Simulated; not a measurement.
A first try at the interaction energy of a dimer with the counterpoise correction of CH₂O₂, SMILES O=CO, using the program, Python API.

`ch2o2.py`
```python
"""Interaction energy of two CH2O2 molecules, with the counterpoise correction."""

import dft as az

FIRST = [
    ("O", (-0.3637, -0.3978, 1.2242)),
    ("C", (-0.2626, -0.3409, 0.0047)),
    ("O", (0.4389, 0.6097, -0.6176)),
    ("H", (-0.5985, -1.0451, -0.7213)),
    ("H", (0.7858, 1.174, 0.11)),
]
SECOND = [
    ("O", (-0.8227, 1.9535, 4.5573)),
    ("C", (0.1344, 1.9033, 3.7944)),
    ("O", (0.0039, 1.659, 2.4881)),
    ("H", (1.155, 2.1343, 3.9962)),
    ("H", (-0.9636, 1.5368, 2.3573)),
]

def energy(atoms, ghosts=()):
    molecule = az.Crystal.molecule()
    for symbol, xyz in atoms:
        molecule = molecule.atom(symbol, xyz)
    calc = (
        molecule.calculation()
        .basis(gaussian="def2-SVPD")
        .functional("HF")
    )
    deck = calc.input()
    if ghosts:
        deck = deck.set(az.key.basis.gaussian.ghost_atoms, [{"symbol": s, "position_ang": list(xyz)} for s, xyz in ghosts])
    return az.Session.from_dict(deck).plan().execute().report["free_energy"]


def main() -> None:
    # ghost atoms carry the functions of the partner
    both = energy(FIRST + SECOND)
    alone = energy(FIRST) + energy(SECOND)
    ghosted = energy(FIRST, SECOND) + energy(SECOND, FIRST)
    print(f"dimer {both:.6f} eV")
    print(f"interaction, uncorrected   {(both - alone):8.3f} eV")
    print(f"interaction, counterpoise  {(both - ghosted):8.3f} eV")
    print(f"basis-set superposition    {(alone - ghosted):8.3f} eV")


if __name__ == "__main__":
    main()
```

```console
$ python ch2o2.py
Traceback (most recent call last):
  File "ch2o2.py", line 47, in <module>
    main()
    ~~~~^^
  File "ch2o2.py", line 37, in main
    both = energy(FIRST + SECOND)
  File "ch2o2.py", line 32, in energy
    return az.Session.from_dict(deck).plan().execute().report["free_energy"]
           ~~~~~~~~~~~~~~~~~~~~~~~~~~~~~~~~~~~~~~~~~~~~~~~~~~^^^^^^^^^^^^^^^
KeyError: 'free_energy'
$ echo $?
1
```

Why does it end like this?

The fault: the report has no such key (the free energy stands under free_energy_ev). Mended:

Script `ch2o2.py`:
```python
"""Interaction energy of two CH2O2 molecules, with the counterpoise correction."""

import dft as az

FIRST = [
    ("O", (-0.3637, -0.3978, 1.2242)),
    ("C", (-0.2626, -0.3409, 0.0047)),
    ("O", (0.4389, 0.6097, -0.6176)),
    ("H", (-0.5985, -1.0451, -0.7213)),
    ("H", (0.7858, 1.174, 0.11)),
]
SECOND = [
    ("O", (-0.8227, 1.9535, 4.5573)),
    ("C", (0.1344, 1.9033, 3.7944)),
    ("O", (0.0039, 1.659, 2.4881)),
    ("H", (1.155, 2.1343, 3.9962)),
    ("H", (-0.9636, 1.5368, 2.3573)),
]

def energy(atoms, ghosts=()):
    molecule = az.Crystal.molecule()
    for symbol, xyz in atoms:
        molecule = molecule.atom(symbol, xyz)
    calc = (
        molecule.calculation()
        .basis(gaussian="def2-SVPD")
        .functional("HF")
    )
    deck = calc.input()
    if ghosts:
        deck = deck.set(az.key.basis.gaussian.ghost_atoms, [{"symbol": s, "position_ang": list(xyz)} for s, xyz in ghosts])
    return az.Session.from_dict(deck).plan().execute().report["free_energy_ev"]


def main() -> None:
    # ghost atoms carry the functions of the partner
    both = energy(FIRST + SECOND)
    alone = energy(FIRST) + energy(SECOND)
    ghosted = energy(FIRST, SECOND) + energy(SECOND, FIRST)
    print(f"dimer {both:.6f} eV")
    print(f"interaction, uncorrected   {(both - alone):8.3f} eV")
    print(f"interaction, counterpoise  {(both - ghosted):8.3f} eV")
    print(f"basis-set superposition    {(alone - ghosted):8.3f} eV")


if __name__ == "__main__":
    main()
```

With that change:

```console
$ python ch2o2.py
dimer -10265.434938 eV
interaction, uncorrected      0.203 eV
interaction, counterpoise     0.237 eV
basis-set superposition       0.034 eV
```

Total energies depend on the basis set; only differences at equal settings carry meaning. The dimer is a generated trial pose of unrelaxed monomers, not a minimum, so the figure is no binding energy, and the basis set is small. Hartree-Fock leaves correlation out, so bond, atomisation and ionisation energies come out well too low. This level lacks the dispersion part of the attraction (electrostatics and induction are there), which can decide the sign where the interaction is weak. The whole script took 4.9 s on 1 thread of Intel(R) Xeon(R) Processor @ 2.30GHz, with other jobs on the host, peak memory 0.37 GiB.
